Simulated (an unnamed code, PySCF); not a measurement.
Potential energy curve for Si₂, singlet (an excited spin state: the ground state is a triplet).

Levels: UKS-B3LYP/6-31G* = unrestricted B3LYP/6-31G*, spherical d (PySCF); RMP2 = MP2 on RHF/cc-pVDZ, frozen core in the unnamed code; RKS-LDA (SVWN5)/6-31G* = PySCF with restricted LDA (SVWN5)/6-31G*, spherical d.

Energies are in kcal/mol, each relative to the lowest point of its own curve between 2.23 and 2.81 Å, where full CI is lowest.

| R / Å | UKS-B3LYP/6-31G* | RMP2 | RKS-LDA (SVWN5)/6-31G* |
|---|---|---|---|
| 2.23 | 0.5 | 1.3 | 4.7 (off the curve, see below) |
| 2.31 | 0.0 | 0.0 | 0.0 |
| 2.40 | 1.4 | … | … |
| 2.53 | … | 4.1 | 4.6 |
| 2.64 | … | 8.5 | 9.3 |
| 2.81 | … | 16.4 | 18.0 |
| 3.00 | 31.6 | 25.4 | 28.4 |
| 3.24 | 43.1 | 54.5 | 41.3 |
| 3.56 | 54.1 | 88.2 | 56.6 |
| 3.95 | 60.9 | 99.8 | 71.7 |

Problem. Complete the blanks.

Solution. 
- 2.40, RMP2: 0.6
- 2.40, RKS-LDA (SVWN5)/6-31G*: 0.8
- 2.53, UKS-B3LYP/6-31G*: 5.9
- 2.64, UKS-B3LYP/6-31G*: 11.2
- 2.81, UKS-B3LYP/6-31G*: 20.6

The scan ran from 1.59 to 7.59 Å; beyond the distances shown full CI changes its symmetry label. The unrestricted solution behind UKS-B3LYP/6-31G* changes between 3.24 and 3.56 Å, which can leave a kink. Below 2.31 Å the restricted LDA run jumps between SCF solutions, so its value at 2.23 Å does not lie on the same smooth curve as the others. The RHF reference of RMP2 has other solutions at 2.81 to 3.24 Å, and the steep rise of RMP2 after 3.00 Å may reflect a change of solution. The unrestricted determinant behind UKS-B3LYP/6-31G* is spin-contaminated at 2.23 to 3.95 Å (<S²> up to 1.8, against 0.00 for a pure singlet). The restricted form behind RMP2, RKS-LDA (SVWN5)/6-31G* keeps the bonding electrons paired and can't separate into open-shell fragments. The T1 diagnostic of CCSD on the restricted reference of RMP2 exceeds 0.045 at 3.24 to 3.95 Å.
